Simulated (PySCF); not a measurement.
**BH2 (boron dihydride) at FCI/cc-pVDZ**

What is the energy change on altering one bond length of BH2 (boron dihydride) at FCI/cc-pVDZ? Input form: a Python script.

Program for the calculation: PySCF 2.14.0.

7 further runs of the same task are left out: 7 set aside as unsound or not needed.

## Step 1: The system as given

The species is BH2 (3 atoms), meant as a doublet with charge 0. As SMILES, `[BH2]`. The coordinates come from a GFN2-xTB relaxation.

Bond lengths: B1–H2 1.159 Å, B1–H3 1.159 Å. Angles: H2–B1–H3 128.4°.

## Step 2: The energy at FCI/cc-pVDZ

The input, input.py:

```python
from pyscf import gto, mcscf

system = gto.Mole()
system.atom = [
    ('B', (0.262840, -0.166230, 0.128640)),
    ('H', (0.280020, 0.985320, 0.260980)),
    ('H', (-0.542860, -0.819090, -0.389630)),
]
system.basis = 'cc-pvdz'
system.spin = 1
system.max_memory = 1860
system.charge = 0
system.verbose = 3
system.build()

myscf = system.ROHF()
myscf.conv_tol = 1e-10
myscf.kernel()
if not myscf.converged:
    myscf = myscf.newton().run(myscf.mo_coeff, myscf.mo_occ)

cas = mcscf.CASCI(myscf, myscf.mo_coeff.shape[-1] - 1, (system.nelec[0] - 1, system.nelec[1] - 1))  # full CI above the frozen core
cas.fix_spin_(ss=0.75)
cas.kernel()
etot = cas.e_tot
print(f'total energy: {etot:.8f} hartree')
```

Run with:

```
$ OMP_NUM_THREADS=1 python input.py
```

What it wrote:

```text
converged SCF energy = -25.7504402617336
CASCI E = -25.8387145836943  E(CI) = -6.84611197579455  S^2 = 0.7500000
total energy: -25.83871458 hartree
```

Run time: 1.7 min. Hardware: 1 thread of Arm Neoverse N1, shared host; peak memory 0.2 GiB.

## Step 3: The distorted shape at the same level

The input, geometry.xyz:

```xyz
3

B      0.242223    -1.548125    -0.030172
H      0.280020     0.985320     0.260980
H     -0.563477    -2.200985    -0.548442
```

The input, calc.py:

```python
from pyscf import gto, scf, mcscf

system = gto.M(
    atom='geometry.xyz',
    max_memory=1860,
    spin=1,
    basis='cc-pvdz',
    verbose=4,
)

mf = scf.ROHF(system)
mf.conv_tol = 1e-10
mf.kernel()
if not mf.converged:
    mf = mf.newton().run(mf.mo_coeff, mf.mo_occ)

cas = mcscf.CASCI(mf, mf.mo_coeff.shape[-1] - 1, (system.nelec[0] - 1, system.nelec[1] - 1))  # full CI above the frozen core
cas.fix_spin_(ss=0.75)
cas.kernel()
etot = cas.e_tot
print('Final energy', etot)
```

Run with:

```
$ OMP_NUM_THREADS=1 python calc.py
```

What it wrote:

```text
PySCF version 2.14.0

[INPUT] num. atoms = 3
[INPUT] num. electrons = 7
[INPUT] charge = 0
[INPUT] spin (= nelec alpha-beta = 2S) = 1
[INPUT] symmetry False subgroup None
[INPUT] Mole.unit = angstrom
[INPUT] Symbol           X                Y                Z      unit          X                Y                Z       unit  Magmom
[INPUT]  1 B      0.242223000000  -1.548125000000  -0.030172000000 AA    0.457735131071  -2.925532256592  -0.057016816630 Bohr   0.0
[INPUT]  2 H      0.280020000000   0.985320000000   0.260980000000 AA    0.529161109401   1.861984945056   0.493180723989 Bohr   0.0
[INPUT]  3 H     -0.563477000000  -2.200985000000  -0.548442000000 AA   -1.064817207492  -4.159258854276  -1.036405175209 Bohr   0.0

nuclear repulsion = 3.47566376700449
number of shells = 11
number of NR pGTOs = 40
number of NR cGTOs = 24
basis = cc-pvdz
ecp = {}

******** <class 'pyscf.scf.rohf.ROHF'> ********
method = ROHF
initial guess = minao
damping factor = 0
level_shift factor = 0
DIIS = <class 'pyscf.scf.diis.CDIIS'>
diis_start_cycle = 1
diis_space = 8
diis_damp = 0
SCF conv_tol = 1e-10
SCF conv_tol_grad = None
SCF max_cycles = 50
direct_scf = True
direct_scf_tol = 1e-13
num. doubly occ = 3  num. singly occ = 1
Set gradient conv threshold to 1e-05
init E= -25.2759622100911
  HOMO = -0.122395268535099  LUMO = 0.0131295098798314  gap/eV = 3.68782
cycle= 1 E= -25.5132981013279  delta_E= -0.237  |g|= 0.238  |ddm|= 0.984
  HOMO = -0.177400132711933  LUMO = -0.0437255457735799  gap/eV = 3.63747
cycle= 2 E= -25.5632835663017  delta_E= -0.05  |g|= 0.163  |ddm|= 0.642
  HOMO = -0.177508546423237  LUMO = 0.0393429229541198  gap/eV = 5.90083
cycle= 3 E= -25.5920610345398  delta_E= -0.0288  |g|= 0.0466  |ddm|= 0.268
  HOMO = -0.158785984314635  LUMO = 0.0423417010722438  gap/eV = 5.47296
cycle= 4 E= -25.6051489363579  delta_E= -0.0131  |g|= 0.048  |ddm|= 0.176
  HOMO = -0.163600101010044  LUMO = 0.0451580142940848  gap/eV = 5.68060
cycle= 5 E= -25.6134682369693  delta_E= -0.00832  |g|= 0.0395  |ddm|= 0.128
  HOMO = -0.166352506252942  LUMO = 0.056392337042563  gap/eV = 6.06120
cycle= 6 E= -25.6176790219215  delta_E= -0.00421  |g|= 0.0194  |ddm|= 0.225
  HOMO = -0.155762674538914  LUMO = 0.0527682618849905  gap/eV = 5.67442
cycle= 7 E= -25.6153016839902  delta_E= 0.00238  |g|= 0.0272  |ddm|= 0.186
  HOMO = -0.157786996024455  LUMO = 0.0577940576791307  gap/eV = 5.86626
cycle= 8 E= -25.6185805197423  delta_E= -0.00328  |g|= 0.00142  |ddm|= 0.131
  HOMO = -0.158344375170301  LUMO = 0.057791603160342  gap/eV = 5.88136
cycle= 9 E= -25.6185611060271  delta_E= 1.94e-05  |g|= 0.00257  |ddm|= 0.0105
  HOMO = -0.158513034035274  LUMO = 0.058143369720923  gap/eV = 5.89552
cycle= 10 E= -25.6185830309689  delta_E= -2.19e-05  |g|= 0.000384  |ddm|= 0.0111
  HOMO = -0.158283182354145  LUMO = 0.0581501309068133  gap/eV = 5.88945
cycle= 11 E= -25.618582783088  delta_E= 2.48e-07  |g|= 0.000453  |ddm|= 0.000836
  HOMO = -0.158177432584317  LUMO = 0.0580494585489859  gap/eV = 5.88383
cycle= 12 E= -25.6185831238428  delta_E= -3.41e-07  |g|= 0.000321  |ddm|= 0.0029
  HOMO = -0.158208520025946  LUMO = 0.0580992350370666  gap/eV = 5.88603
cycle= 13 E= -25.6185834621783  delta_E= -3.38e-07  |g|= 3.4e-05  |ddm|= 0.00141
  HOMO = -0.158202114756097  LUMO = 0.0580978484226997  gap/eV = 5.88582
cycle= 14 E= -25.6185834650831  delta_E= -2.9e-09  |g|= 1.36e-05  |ddm|= 7.84e-05
  HOMO = -0.158199109105235  LUMO = 0.0580946131192333  gap/eV = 5.88565
cycle= 15 E= -25.6185834656909  delta_E= -6.08e-10  |g|= 1.84e-06  |ddm|= 5.94e-05
  HOMO = -0.158199576200684  LUMO = 0.0580947227084385  gap/eV = 5.88567
cycle= 16 E= -25.6185834656986  delta_E= -7.77e-12  |g|= 1.62e-07  |ddm|= 6.17e-06
  HOMO = -0.158199491189219  LUMO = 0.0580947332567074  gap/eV = 5.88567
Extra cycle  E= -25.6185834656986  delta_E= 1.42e-14  |g|= 5.78e-08  |ddm|= 4.44e-07
converged SCF energy = -25.6185834656986

******** <class 'pyscf.mcscf.casci.CASCI'> ********
CAS (3e+2e, 23o), ncore = 1, nvir = 0
natorb = False
canonicalization = True
sorting_mo_energy = False
******** <class 'pyscf.fci.addons.SpinPenaltyFCISolver'> ********
max. cycles = 200
conv_tol = 1e-08
davidson only = True
linear dependence = 1e-12
level shift = 0.001
max iter space = 12
nroots = 1
pspace_size = 400
spin = None
Density matrix diagonal elements [1.94862301e+00 1.76740480e+00 1.00396483e+00 4.53590924e-02
 1.52428857e-01 9.07146161e-03 6.33229074e-03 7.13940357e-03
 1.58396701e-02 8.25948465e-03 2.86068127e-03 8.24527979e-03
 8.02152236e-03 8.28862255e-03 6.70058252e-04 7.57550567e-04
 2.87507462e-03 1.64307496e-04 1.97612683e-04 4.25748759e-04
 1.14783687e-03 1.04341181e-03 8.79396105e-04]
CASCI converged
CASCI E = -25.7145573131326  E(CI) = -5.87707187892470  S^2 = 0.7500000
Final energy -25.714557313132573
```

It took 2.9 min on 1 thread of Arm Neoverse N1, shared host; peak memory 0.22 GiB.

## Step 4: Summary of results

Level: FCI/cc-pVDZ, 1 core orbital frozen.

| quantity | value |
| --- | --- |
| first shape: total energy | -25.83871 Eh |
| first shape: dipole moment (Hartree–Fock density) | 0.41 D |
| first shape: correlation energy (1 core orbital frozen) | -88.3 mEh |
| distorted shape: total energy | -25.71456 Eh |
| distorted shape: dipole moment (Hartree–Fock density) | 1.92 D |
| distorted shape: correlation energy (1 core orbital frozen) | -96.0 mEh |
| energy change with the B1–H2 bond stretched from 1.159 to 2.550 Å | 3.378 eV |

With the B1–H2 bond stretched from 1.159 to 2.550 Å the energy rises by 3.38 eV (326 kJ/mol). The first shape isn't relaxed at this level, so the change isn't measured from a minimum. Mulliken charges (distorted shape) of the mean-field density run from -0.05 on H3 to +0.07 on B1.
